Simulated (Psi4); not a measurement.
# BNH6 (SMILES [BH3-][NH3+]): wB97M-V/def2-TZVP

What is the vertical singlet–triplet gap of BNH6 at wB97M-V/def2-TZVP? 

The calculation is run with Psi4 1.11.

2 further runs of the same task are left out: 2 set aside as unsound or not needed.

## (1) The molecule

BNH6 has 8 atoms, charge 0, and is taken as a singlet. SMILES: `[BH3-][NH3+]`. The coordinates come from a PBE0-D4/def2-TZVP relaxation.

Bond lengths: B1–N2 1.639 Å, B1–H3 1.212 Å, B1–H4 1.212 Å, B1–H5 1.212 Å, N2–H6 1.015 Å, N2–H7 1.015 Å, N2–H8 1.015 Å. Some angles: B1–N2–H6 110.9°, B1–N2–H7 110.9°, B1–N2–H8 110.9°, N2–B1–H3 105.3°, N2–B1–H4 105.3°, N2–B1–H5 105.3°, H6–N2–H7 108.0°, H6–N2–H8 108.0°, H7–N2–H8 108.0°, H3–B1–H4 113.3°.

## (2) A single-point energy at wB97M-V/def2-TZVP

The input, job.py:

```python
import psi4

psi4.set_memory(1600000000)
psi4.set_num_threads(1)
psi4.core.set_output_file('bh6n.out', False)

m = psi4.geometry("""
B     -0.191300     0.250800    -0.775400
N      0.206500    -0.255100     0.731700
H     -0.078200    -0.728400    -1.481000
H     -1.332600     0.649700    -0.687200
H      0.604400     1.126600    -1.038400
H      0.140800     0.507000     1.398700
H      1.156600    -0.611300     0.755300
H     -0.414000    -0.996500     1.040500
symmetry c1
""")

psi4.set_options({
    'puream': True,
    'e_convergence': 1e-09,
    'd_convergence': 1e-08,
    'scf_type': 'pk',
    'dft_radial_points': 99,
    'dft_spherical_points': 590,
})

e = psi4.energy('wb97m-v/def2-TZVP', molecule=m)
print('E =', round(e, 9))
```

Run with:

```bash
$ python job.py
```

bh6n.out, cut to the lines that bear on the results:

```text
[...]
  Running in c1 symmetry.
[...]
  Nuclear repulsion =   40.754562783001887
[...]
  Multiplicity = 1
[...]
  Nalpha       = 9
  Nbeta        = 9
[...]
    Number of basis functions: 98
[...]
   @RKS iter   1:   -83.01508165625620   -4.17255e-01   5.87399e-03 ADIIS/DIIS
[...]
   @RKS iter  10:   -83.18392943024443   -1.02744e-11   3.65133e-09 DIIS
[...]
    Orbital Energies [Eh]
    ---------------------
    Doubly Occupied:
       1A    -14.580111     2A     -6.826728     3A     -1.076114
       4A     -0.659385     5A     -0.659355     6A     -0.629140
       7A     -0.459655     8A     -0.373084     9A     -0.373070
[...]
  @RKS Final Energy:   -83.18392943024443
   => Energetics <=
    Nuclear Repulsion Energy =             40.7545627830018873
    One-Electron Energy =                -191.0746770184017009
    Two-Electron Energy =                  76.0363755212858763
    DFT Exchange-Correlation Energy =      -8.9725939035763265
    Empirical Dispersion Energy =           0.0000000000000000
    VV10 Nonlocal Energy =                  0.0724031874458330
    Total Energy =                        -83.1839294302444330
[...]
 Multipole Moments:
 ------------------------------------------------------------------------------------
     Multipole            Electronic (a.u.)      Nuclear  (a.u.)        Total (a.u.)
 ------------------------------------------------------------------------------------
 L = 1.  Multiply by 2.5417464519 to convert [e a0] to [Debye]
 Dipole X            :          0.3994901            0.1242860            0.5237761
 Dipole Y            :         -0.5078727           -0.1581129           -0.6659855
 Dipole Z            :          1.5131619            0.4708985            1.9840604
 Magnitude           :                                                    2.1573998
[...]
```

On the terminal:

```text
E = -83.18392943
```

It took 3.8 min on 1 thread of AMD EPYC 7R43 (Zen 3), shared host; peak memory 0.94 GiB.

## (3) The triplet at the same level

The input, calc.dat:

```
memory 1.6 GB

molecule {
  0 3
  B     -0.36150461     0.47394331    -1.46529364
  N      0.39022844    -0.48206913     1.38271261
  H     -0.14777658    -1.37647651    -2.79868439
  H     -2.51824903     1.22775506    -1.29861979
  H      1.14215047     2.12896545    -1.96229161
  H      0.26607344     0.95809115     2.64315993
  H      2.18565724    -1.15518958     1.42731014
  H     -0.78234662    -1.88311208     1.96626003
  units bohr
  symmetry c1
  no_reorient
  no_com
}

set {
  basis def2-TZVP
  reference uks
  puream true
  e_convergence 1e-09
  d_convergence 1e-08
  scf_type pk
  dft_radial_points 99
  dft_spherical_points 590
  maxiter 100
}

energy_value = energy('wb97m-v')
print_variables()
```

Run with:

```bash
$ psi4 calc.dat calc.out -n 1
```

calc.out, cut to the lines that bear on the results:

```text
[...]
  Running in c1 symmetry.
[...]
  Nuclear repulsion =   40.754562780604559
[...]
  Multiplicity = 3
[...]
  Nalpha       = 10
  Nbeta        = 8
[...]
    Number of basis functions: 98
[...]
   @UKS iter   1:   -82.72544264829739   -1.27616e-01   6.19155e-03 DIIS/ADIIS
[...]
   @UKS iter  24:   -82.91522968102913   -1.02176e-11   6.02041e-09 DIIS
[...]
   @S^2 Observed:                2.004990051E+00
[...]
    Orbital Energies [Eh]
    ---------------------
    Alpha Occupied:
       1A    -14.564047     2A     -6.950653     3A     -1.073186
       4A     -0.720976     5A     -0.658418     6A     -0.649909
       7A     -0.535944     8A     -0.530167     9A     -0.463755
      10A     -0.125564
    Alpha Virtual:
      11A      0.094742    12A      0.102417    13A      0.103603
      14A      0.139401    15A      0.176062    16A      0.176425
      17A      0.184279    18A      0.200051    19A      0.257445
      20A      0.295993    21A      0.332224    22A      0.344825
      23A      0.391888    24A      0.452906    25A      0.462574
[...]
  @UKS Final Energy:   -82.91522968102913
   => Energetics <=
    Nuclear Repulsion Energy =             40.7545627806045587
    One-Electron Energy =                -190.1105908948263448
    Two-Electron Energy =                  75.2497466862893276
    DFT Exchange-Correlation Energy =      -8.8802159073301414
    Empirical Dispersion Energy =           0.0000000000000000
    VV10 Nonlocal Energy =                  0.0712676542334508
    Total Energy =                        -82.9152296810291318
[...]
 Multipole Moments:
 ------------------------------------------------------------------------------------
     Multipole            Electronic (a.u.)      Nuclear  (a.u.)        Total (a.u.)
 ------------------------------------------------------------------------------------
 L = 1.  Multiply by 2.5417464519 to convert [e a0] to [Debye]
 Dipole X            :         -1.3740619            1.0695849           -0.3044770
 Dipole Y            :          1.0801973           -1.1047339           -0.0245366
 Dipole Z            :         -2.7673413            2.3296544           -0.4376869
 Magnitude           :                                                    0.5337397
[...]
```

Wall time 10 min (1 thread of AMD EPYC 7R43 (Zen 3), shared host); peak memory 0.93 GiB.

## (4) Summary of results

At wB97M-V/def2-TZVP:

```
                                        quantity         value
                           singlet: total energy  -83.18393 Eh
                          singlet: dipole moment        5.48 D
                            singlet: HOMO energy     -10.15 eV
                            singlet: LUMO energy       1.38 eV
                          singlet: HOMO–LUMO gap      11.53 eV
                           triplet: total energy  -82.91523 Eh
                          triplet: dipole moment        1.36 D
     triplet: HOMO energy (highest over α and β)      -3.42 eV
                                   triplet: ⟨S²⟩         2.005
vertical energy of the triplet above the singlet      7.312 eV
```

**Reading.** At this shape the triplet lies 7.31 eV (169 kcal/mol) above the singlet.
